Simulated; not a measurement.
Input file for the program: R-CCSD(T)/aug-cc-pVDZ on CH4 (SMILES C).

Input:
```yaml
crystal:
  periodic: [false, false, false]
  atoms:
    - {symbol: C, position_ang: [0.05417364, 0.05640722, 0.16268498]}
    - {symbol: H, position_ang: [-0.12555833, -0.57143035, 1.03421359]}
    - {symbol: H, position_ang: [-0.57916204, 0.94176924, 0.21288607]}
    - {symbol: H, position_ang: [1.10137235, 0.35710060, 0.13704253]}
    - {symbol: H, position_ang: [-0.18084523, -0.50195570, -0.74246462]}
basis:
  gaussian:
    orbitals: aug-cc-pVDZ
magnetization: {spin_polarized: false}
correlation: {method: ccsd_t, electrons: outside_noble_gas}
scf: {lower_state_search: off}
```

Program output:

```
WARN dft: RAYON_NUM_THREADS=1 ignored (pool sized by the plan → 1); use --threads N
Functional definition: HF
these checks for a lower state are left out or cut short: stability, starts, cluster_reference, orbital_swaps, neighbouring_geometries, increment
integrals: 0.03 GiB planned
572 factors; integrals over basis functions are off by at most 1.0e-3 eV
mean field: 0.07 GiB planned
mean field evaluation 1: about -1092.4795 eV, gradient 2.4e1 eV
mean field evaluation 2: about -1092.4794 eV, gradient 2.4e1 eV
mean field evaluation 4: about -1093.8760 eV, gradient 1.5e0 eV
mean field evaluation 8: about -1093.8876 eV, gradient 1.7e-6 eV
mean field -1093.88762304 eV, -40.1996286832 hartree, gradient 1.9e-6 eV, S^2 0.000000; 0 other end points of the search recorded, 0 dependent functions left out
1 core orbitals not correlated
reference -1093.88762304 eV, -40.1996286832 hartree; 4, 4 occupied and 54, 54 virtual orbitals, 572 factors
second order -4.56867997 eV of doubles, -0.00000000 eV of singles
coupled cluster: 0.11 GiB planned
cycle   1  -5.04324810 eV  change   -4.7e-1 eV  update   4.2e-2
cycle   2  -5.19304334 eV  change   -1.5e-1 eV  update   1.3e-2
cycle   3  -5.20395932 eV  change   -1.1e-2 eV  update   2.9e-3
cycle   4  -5.20421029 eV  change   -2.5e-4 eV  update   7.9e-4
cycle   5  -5.20419914 eV  change    1.1e-5 eV  update   1.9e-4
cycle   6  -5.20423520 eV  change   -3.6e-5 eV  update   5.4e-5
cycle   7  -5.20425194 eV  change   -1.7e-5 eV  update   1.1e-5
cycle   8  -5.20425456 eV  change   -2.6e-6 eV  update   2.6e-6
perturbative correction -0.12223153 eV, -0.0044919257 hartree
Total energy: -1099.21410913 eV, -40.3953734366 hartree
Checks for a lower state left out: stability, starts, cluster_reference, orbital_swaps, neighbouring_geometries, increment
```

Self-consistency was reached.

Cost: very roughly 0.8 core-seconds.
